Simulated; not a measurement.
Loss of H2O: C2H3O → C2H + H2O

Species: C2H3O (acetyl radical) `C[C]=O`, doublet; C2H `[C]#C`, doublet; H2O (water) `O`, singlet. 

Shapes, held fixed at every level: PBE0-D4/def2-TZVP. Programs: an electronic-structure code. The zero-point and thermal change to 298 K, harmonic and unscaled (PBE0-D4/def2-TZVP), is -11.1 kJ/mol.

```csv
level,kind,ΔH(298 K) (kJ/mol),core time (sum over the molecules)
HF/def2-SVP,Hartree–Fock,+325.0,–
HF/def2-TZVPP,Hartree–Fock,+305.1,–
B3LYP-D4/def2-TZVPP,global hybrid,+370.0,8.9 s
BHLYP-D4/def2-TZVPP,global hybrid,+370.8,7.3 s
PBE0-D4/def2-TZVPP,global hybrid,+383.2,5.3 s
r2SCAN0-D4/def2-TZVPP,global hybrid,+372.4,11 s
wB97X-V/def2-TZVPP,range-separated hybrid,+387.1,21 s
B2PLYP/def2-TZVPP,double hybrid,+360.7,9 s
```

B2PLYP/def2-TZVPP gives ΔH(298 K) = +360.7 kJ/mol; the levels span +305.1 to +387.1. The median of the levels is +370.4. No measured value is set beside it here. Spin contamination: C2H (⟨S²⟩ up to 1.11). Open shells run unrestricted unless RO is named. Core time is wall time times threads, on shared x86 and Arm servers, and rough.

Run times: 27 timed runs behind this (inputs of 3 to 6 atoms) needed 0.15 to 39 s of wall time each (median 1.4 s), on 2 threads (processor not recorded). The program was a development build.
